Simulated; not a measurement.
Reaction: C2H5O (SMILES O(C)[CH2], doublet) → C2H5O (SMILES [CH2]CO, doublet)
Each species at its own B3LYP-D3(BJ)/def2-TZVP minimum, one conformer.

Total energies in hartree. Radicals and triplets start from unrestricted determinants; spin-orbit coupling is neglected. Cores are frozen in correlated methods. No relativity.

| species | HF/cc-pVTZ | CCSD(T)/cc-pVTZ | HF/cc-pVQZ | CCSD(T)/cc-pVQZ | CCSD(T)/cc-pVDZ | CCSDT(Q)/cc-pVDZ |
|---|---|---|---|---|---|---|
| 1: C2H5O (SMILES [CH2]OC, doublet) | -153.49890 | -154.11356 | -153.51043 | -154.16123 | -153.94833 | -153.95008 |
| 2: C2H5O (SMILES [CH2]CO, doublet) | -153.50816 | -154.12077 | -153.51994 | -154.16940 | -153.95376 | -153.95544 |

Problem. Work out the isomerisation energy (enthalpy at 298 K, B3LYP-D3(BJ) rigid-rotor harmonic-oscillator terms) in kJ/mol: take Hartree-Fock from cc-pVQZ, extrapolate the CCSD(T) correlation energy as X^-3 (X = 3, 4), and add CCSDT(Q) - CCSD(T) in cc-pVDZ. The further terms named in the bracket sum to -0.00101 hartree. 1 hartree = 2625.5 kJ/mol.

Solution. 
Species 1: correlation (64·(-0.65080) - 27·(-0.61466))/37 = -0.67717; step -0.00175; E1 = -153.51043 + (-0.67717) + (-0.00175) = -154.18935
Species 2: correlation (64·(-0.64946) - 27·(-0.61261))/37 = -0.67635; step -0.00168; E2 = -153.51994 + (-0.67635) + (-0.00168) = -154.19797
-1·E1 +1·E2 -0.00101 = -0.00963 hartree = -25.3 kJ/mol.
